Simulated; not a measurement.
Species: C4H10O2, net charge 0, singlet state. SMILES: COC(C)OC
Structure (B3LYP-D3(BJ)/def2-TZVP minimum search):
```
C
O 1 1.3907
H 1 1.1054 2 109.84
C 2 1.4187 1 114.21 3 52.26
H 4 1.0882 2 106.73 1 -175.56
H 4 1.0916 5 109.64 2 120.73
H 4 1.0972 5 109.14 6 119.44
O 1 1.4213 3 107.79 2 117.95
C 8 1.4111 1 114.54 3 36.90
H 9 1.0887 8 107.04 1 -174.55
H 9 1.0963 10 108.59 8 121.38
H 9 1.0975 10 108.98 11 118.00
C 1 1.5138 3 111.08 2 -119.26
H 13 1.0899 1 109.13 3 178.84
H 13 1.0900 14 109.16 1 120.59
H 13 1.0903 14 109.02 15 118.52
```
Charge 0, spin multiplicity 1.


Wanted: enthalpy of formation at 298 K (from the atomisation energy, B3LYP-D3(BJ)/def2-TZVP harmonic zero-point and thermal terms from the program, and the atoms' enthalpies of formation in the G2/97 table; no spin-orbit terms, and no core term in the frozen-core levels), in kJ/mol. Correlated levels leave the core frozen unless marked. UHF or UKS for open shells. No spin-orbit coupling. No relativistic terms. The coupled-cluster limit lacks core correlation, which all-electron functionals hold. CBS marks a two-point X^-3 extrapolation of the correlation energy; Hartree-Fock from the larger set.

| level | program | enthalpy of formation at 298 K (kJ/mol) |
|---|---|---|
| HF/6-31G* | unnamed code | 1328.3 |
| HF/cc-pVDZ | unnamed code | 1397.5 |
| revPBE-D4/def2-TZVPD | unnamed code + dftd4 | -355.8 |
| B3LYP/def2-TZVPD | unnamed code | -331.8 |
| PBE0/STO-3G | unnamed code | -1383.1 |
| PBE0-D3(BJ)/def2-TZVPD | unnamed code + dftd3 | -397.4 |
| r2SCAN0/def2-TZVPD | unnamed code | -286.8 |
| LC-wPBE/def2-TZVPD | unnamed code | -365.2 |
| B2GP-PLYP-D3(BJ)/def2-TZVPD | unnamed code + dftd3 | -296.9 |
| B2PLYP-D3(BJ)/def2-TZVPD | unnamed code + dftd3 | -317.9 |
| PBE-QIDH/def2-TZVPD | unnamed code | -320.8 |
| RPA@PBE/cc-pVTZ | unnamed code | 12.7 |
| RPA@PBE/cc-pVQZ | unnamed code | -55.4 |
| MP2/6-31G | unnamed code | 565.1 |
| MP2/CBS(cc-pVTZ,cc-pVQZ) | unnamed code | -471.4 |
| RI-MP2/cc-pVQZ | unnamed code | -409.1 |
| SCS-MP2/aug-cc-pVTZ | unnamed code | -329.7 |
| SCS-MP2/cc-pVTZ | unnamed code | -295.2 |
| CCSD/6-31G* | unnamed code | 204.5 |
| CCSD(T)/cc-pwCVTZ | unnamed code | -239.5 |
| CCSD(T)/CBS(cc-pVTZ,cc-pVQZ) | unnamed code | -377.4 |
